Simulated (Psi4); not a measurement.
# BOF (SMILES O=BF): BHLYP/cc-pVTZ

What is the vertical singlet–triplet gap of BOF at BHLYP/cc-pVTZ? 

The results are computed with Psi4 1.11.

5 further runs of the same task are left out: 5 that didn't finish.

### Step 1. Starting point

BOF has 3 atoms, charge 0, and is taken as a singlet. SMILES: `O=BF`. The shape is that of a PBE0-D4/def2-TZVP optimisation.

Bond lengths: O1–B2 1.206 Å, B2–F3 1.282 Å. Angles: O1–B2–F3 180.0°.

### Step 2. The energy at BHLYP/cc-pVTZ

Contents of run.py:

```python
import psi4

psi4.set_memory('1600 MB')
psi4.set_num_threads(1)
psi4.set_output_file('run.log', False)

molecule = psi4.geometry("""
0 1
O      0.983100    -0.565100     0.479900
B      0.020300    -0.011600     0.009900
F     -1.003400     0.576800    -0.489800
symmetry c1
""")

psi4.set_options({
    'basis': 'cc-pVTZ',
    'puream': True,
    'e_convergence': 1e-09,
    'd_convergence': 1e-08,
    'scf_type': 'pk',
    'dft_radial_points': 99,
    'dft_spherical_points': 590,
})

e_tot, wfn = psi4.energy("BHHLYP", molecule=molecule, return_wfn=True)
psi4.oeprop(wfn, "QUADRUPOLE", "MAYER_INDICES", "LOWDIN_CHARGES", title="BHHLYP")
print('E =', round(e_tot, 9))
for k, v in sorted(psi4.core.scalar_variables().items()):
    print(f'{k:45s} {v:18.10f}')
```

Launch:

```console
python run.py
```

run.log:

```text
[...]
  Running in c1 symmetry.
[...]
  Nuclear repulsion =   51.438950129702292
[...]
  Multiplicity = 1
[...]
  Nalpha       = 11
  Nbeta        = 11
[...]
    Number of basis functions: 90
[...]
   @RKS iter   1:  -199.80909009267151   -6.27890e-01   8.22074e-03 DIIS/ADIIS
[...]
   @RKS iter  10:  -199.99854538274252   -7.41807e-12   7.19009e-09 DIIS
[...]
    Orbital Energies [Eh]
    ---------------------
    Doubly Occupied:
       1A    -25.398141     2A    -19.688924     3A     -7.190308
       4A     -1.461326     5A     -1.136636     6A     -0.716307
       7A     -0.631132     8A     -0.631132     9A     -0.517123
      10A     -0.432590    11A     -0.432590
[...]
  @RKS Final Energy:  -199.99854538274252
   => Energetics <=
    Nuclear Repulsion Energy =             51.4389501297022917
    One-Electron Energy =                -377.7819603656196250
    Two-Electron Energy =                 138.3185873620425923
    DFT Exchange-Correlation Energy =     -11.9741225088677510
    Empirical Dispersion Energy =           0.0000000000000000
    VV10 Nonlocal Energy =                  0.0000000000000000
    Total Energy =                       -199.9985453827425204
[...]
 Multipole Moments:
 ------------------------------------------------------------------------------------
     Multipole            Electronic (a.u.)      Nuclear  (a.u.)        Total (a.u.)
 ------------------------------------------------------------------------------------
 L = 1.  Multiply by 2.5417464519 to convert [e a0] to [Debye]
 Dipole X            :          0.0000253            0.0000155            0.0000408
 Dipole Y            :         -0.0000014           -0.0000008           -0.0000022
 Dipole Z            :         -1.8737804            1.0067641           -0.8670163
 Magnitude           :                                                    0.8670163
 L = 2.  Multiply by 1.3450342976 to convert [e a0^2] to [Debye ang]
 Quadrupole XX       :        -10.5268044            0.0000002          -10.5268042
 Quadrupole XY       :          0.0000000           -0.0000000            0.0000000
[...]
```

Standard output:

```text
E = -199.998545383
CURRENT ENERGY                                   -199.9985453827
CURRENT REFERENCE ENERGY                         -199.9985453827
DD SOLVATION ENERGY                                 0.0000000000
DFT FUNCTIONAL TOTAL ENERGY                      -199.9985453827
DFT TOTAL ENERGY                                 -199.9985453827
DFT VV10 ENERGY                                     0.0000000000
DFT XC ENERGY                                     -11.9741225089
GRID ELECTRONS ALPHA                               10.9999999621
GRID ELECTRONS BETA                                10.9999999621
GRID ELECTRONS TOTAL                               21.9999999242
NUCLEAR REPULSION ENERGY                           51.4389501297
ONE-ELECTRON ENERGY                              -377.7819603656
PCM POLARIZATION ENERGY                             0.0000000000
PE ENERGY                                           0.0000000000
SCF ITERATION ENERGY                             -199.9985453827
SCF ITERATIONS                                     10.0000000000
SCF TOTAL ENERGY                                 -199.9985453827
TWO-ELECTRON ENERGY                               138.3185873620
XC GRID RADIAL POINTS                              99.0000000000
XC GRID SPHERICAL POINTS                          590.0000000000
XC GRID TOTAL POINTS                           169589.0000000000
```

It took 7.8 s on 1 thread of Intel Xeon Platinum 8223CL at 3.00GHz (Skylake/Cascade Lake), shared host; peak memory 0.75 GiB.

### Step 3. The triplet: energy and forces at UBHLYP/cc-pVTZ

Contents of calc.py:

```python
import psi4

psi4.set_memory(1600000000)
psi4.set_num_threads(1)
psi4.core.set_output_file('psi4.out', False)

m = psi4.geometry("""
0 3
O      0.983100    -0.565100     0.479900
B      0.020300    -0.011600     0.009900
F     -1.003400     0.576800    -0.489800
symmetry c1
no_reorient
no_com
""")

options = {'reference': 'uks', 'puream': True, 'e_convergence': 1e-09, 'd_convergence': 1e-08, 'scf_type': 'pk', 'dft_radial_points': 99, 'dft_spherical_points': 590, 'maxiter': 100}
psi4.set_options(options)

result, w = psi4.gradient("bhhlyp/cc-pVTZ", return_wfn=True)
psi4.oeprop(w, "DIPOLE", "WIBERG_LOWDIN_INDICES", "QUADRUPOLE")
print('gradient / Eh bohr^-1')
print(result.np.round(6))
print(f'energy = {w.energy():.10f} Eh')
```

Launch:

```console
python calc.py
```

psi4.out (excerpt; [...] marks lines left out):

```text
[...]
  Running in c1 symmetry.
[...]
  Nuclear repulsion =   51.438950129702292
[...]
  Multiplicity = 3
[...]
  Nalpha       = 12
  Nbeta        = 10
[...]
    Number of basis functions: 90
[...]
   @UKS iter   1:  -199.65520169957063   -4.74002e-01   4.35995e-03 DIIS/ADIIS
[...]
   @UKS iter  15:  -199.71660026268006   -5.66729e-11   8.94535e-09 DIIS
[...]
   @S^2 Observed:                2.002761871E+00
[...]
  @UKS Final Energy:  -199.71660026268006
   => Energetics <=
    Nuclear Repulsion Energy =             51.4389501297022917
    One-Electron Energy =                -376.2278718071957542
    Two-Electron Energy =                 136.9936497967126456
    DFT Exchange-Correlation Energy =     -11.9213283818992384
    Empirical Dispersion Energy =           0.0000000000000000
    VV10 Nonlocal Energy =                  0.0000000000000000
    Total Energy =                       -199.7166002626800605
[...]
  -Total Gradient:
     Atom            X                  Y                   Z
    ------   -----------------  -----------------  -----------------
       1       -0.154610271001     0.089056527921    -0.075519133701
       2        0.140615696309    -0.081175822089     0.068729965488
       3        0.013994936859    -0.007880912563     0.006789344629
[...]
 Multipole Moments:
 ------------------------------------------------------------------------------------
     Multipole            Electronic (a.u.)      Nuclear  (a.u.)        Total (a.u.)
 ------------------------------------------------------------------------------------
 L = 1.  Multiply by 2.5417464519 to convert [e a0] to [Debye]
 Dipole X            :          2.2160978           -2.0112355            0.2048623
 Dipole Y            :         -1.2770733            1.1572683           -0.1198051
 Dipole Z            :          1.0822418           -0.9817127            0.1005290
 Magnitude           :                                                    0.2577361
 L = 2.  Multiply by 1.3450342976 to convert [e a0^2] to [Debye ang]
 Quadrupole XX       :        -73.0864337           59.9769243          -13.1095093
 Quadrupole XY       :         34.9777058          -34.4765810            0.5011248
[...]
```

On the terminal:

```text
gradient / Eh bohr^-1
[[-0.15461   0.089057 -0.075519]
 [ 0.140616 -0.081176  0.06873 ]
 [ 0.013995 -0.007881  0.006789]]
energy = -199.7166002627 Eh
```

It took 20 s on 1 thread of Intel Xeon Platinum 8223CL at 3.00GHz (Skylake/Cascade Lake), shared host; peak memory 0.73 GiB.

### Step 4. What came out

Level: BHLYP/cc-pVTZ.

| quantity | value |
| --- | --- |
| singlet: total energy | -199.99855 Eh |
| singlet: dipole moment | 2.20 D |
| singlet: HOMO energy | -11.77 eV |
| singlet: LUMO energy | 0.65 eV |
| singlet: HOMO–LUMO gap | 12.42 eV |
| triplet: total energy | -199.71660 Eh |
| triplet: dipole moment | 0.66 D |
| triplet: HOMO energy (highest over α and β) | -3.90 eV |
| triplet: ⟨S²⟩ | 2.003 |
| triplet: largest force on an atom | 9.963 eV/Å |
| vertical energy of the triplet above the singlet | 7.672 eV |

At this shape the triplet lies 7.67 eV (177 kcal/mol) above the singlet.
